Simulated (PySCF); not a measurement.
Compound: C3H4F2S.
Atom-mapped SMILES: `[F:1][C@@H:2]1[CH2:3][C@H:4]([F:5])[S:6]1` (hydrogens: H7 on C2; H8, H9 on C3; H10 on C4)

The closed-shell ground state was solved at several levels (PySCF, density fitting, gas phase, non-relativistic). Geometry: PBE0-D3(BJ)/def2-SVP; no solvent, vibrations or thermal averaging.

```json
{"level": "PBE0/pcSseg-1", "basis functions": "129", "total energy (Eh)": "-714.0611", "HOMO (eV)": "-7.51", "LUMO (eV)": "-0.34", "gap (eV)": "7.17", "dipole (D)": "2.92"}
{"level": "wB97X-D/pcSseg-2", "basis functions": "279", "total energy (Eh)": "-714.6315", "HOMO (eV)": "-9.38", "LUMO (eV)": "1.26", "gap (eV)": "10.64", "dipole (D)": "2.90"}
```

**Question.** Estimate the row for B3LYP/def2-SVPD, a basis of 165 functions; the other rows only guide the guess.

**Answer.** Total energy -714.2535 Eh, HOMO -7.32 eV, LUMO -0.85 eV, gap 6.47 eV, dipole 2.82 D.

**Question.** Over all these levels, which gives the widest orbital gap and which the narrowest?

**Answer.** wB97X-D/pcSseg-2 (range-separated hybrid) has the widest, 10.64 eV, and B3LYP/def2-SVPD (global hybrid, 20 % exact exchange) the narrowest, 6.47 eV. Functional and basis both differ between the two, so the spread mixes both effects.

**Question.** How far do the dipole and the HOMO energy spread over the levels?

**Answer.** The dipole runs from 2.82 to 2.92 D (mean 2.88 D) and the HOMO from -9.38 to -7.32 eV.

The pairwise dispersion term of wB97X-D wasn't added to the energies; at a given geometry it leaves orbitals and properties as they are.

Wall times with 10 atoms in the input: PBE0/pcSseg-1 NMR shielding, 10 s on one thread (processor not recorded); TDDFT B3LYP/def2-SVPD, 39 s on one thread of AMD EPYC; wB97X-D/pcSseg-2 NMR shielding, 42 s on one thread (processor not recorded). The times give a sense of scale, and aren't a controlled comparison. Some hosts were shared with other jobs, which can slow a run.
